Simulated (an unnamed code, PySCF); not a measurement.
For zinc-blende AlN (metastable phase), PBEsol-D3(BJ) (unnamed code, PAW) gives:

* **equilibrium lattice constant a**: 4.352 Å
* **bulk modulus B0**: 207 GPa
* **cohesive energy**: 6.30 eV/atom

Problem. What does CCSD(T) (PySCF, local natural orbitals, GTH pseudopotentials with an all-electron correction, Gaussian bases, extrapolated in k-mesh and basis) give for the same quantities?

Solution. 
- lattice constant a: 4.383 Å (grows by 0.7 %)
- bulk modulus: 207 GPa (stays essentially unchanged)
- cohesive energy: 5.92 eV/atom (falls by 0.38 eV/atom)

Changes are worked out from the printed values.

Unless a cell is named, each level is at its own relaxed cell (PBEsol-D3(BJ) 10.31, CCSD(T) 10.52 Å³/atom).

The unnamed code's density-functional and Hartree–Fock values are scalar-relativistic unless marked +SOC, with PAW data made under PBE.
